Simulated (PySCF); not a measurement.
N2, triplet, at a GFN2-xTB geometry (a higher spin typed on purpose: for a closed-shell molecule this is an excited state). Base run: M062X/def2-SVP in PySCF.

Geometry (Å):
```xyz
2

N      0.0000     0.0000    -0.5778
N      0.0000     0.0000     0.5778
```
Charge 0, spin multiplicity 3.
Orbitals are unrestricted.
All else is at PySCF's defaults.
Base energy -109.12427 Eh.

Variants of this job, named by their change:

```csv
change,ΔE vs base (kcal/mol),<S^2>,SCF cycles
base,0.000,2.006,7
reference = restricted open-shell,2.16,2.000,7
charge = 0; multiplicity = 5,135.0,6.009,8
charge = 0; multiplicity = 5; reference = restricted open-shell,138.3,6.000,7
charge = 0; multiplicity = 7; reference = restricted open-shell,570.0,12.000,8
charge = 0; multiplicity = 1,-167.6,0.000,6
charge = -1; multiplicity = 2,-108.7,0.752,8
charge = 1; multiplicity = 4,343.2,3.755,45
charge = 2; multiplicity = 3,842.7,2.005,8
charge = 0; multiplicity = 7,567.8,12.006,9
charge = 1; multiplicity = 2,201.8,0.754,7
```

Open shells are given as the SCF converged; they aren't shown to be the lowest states, and a large step between rows can be another state.

All states are at the same geometry, so the differences are vertical. Another spin state of an ion may lie lower. Anions depend strongly on diffuse functions, and one that lies above the neutral species isn't bound at this level. A row whose <S^2> is well above S(S+1) is a mixture of spin states.
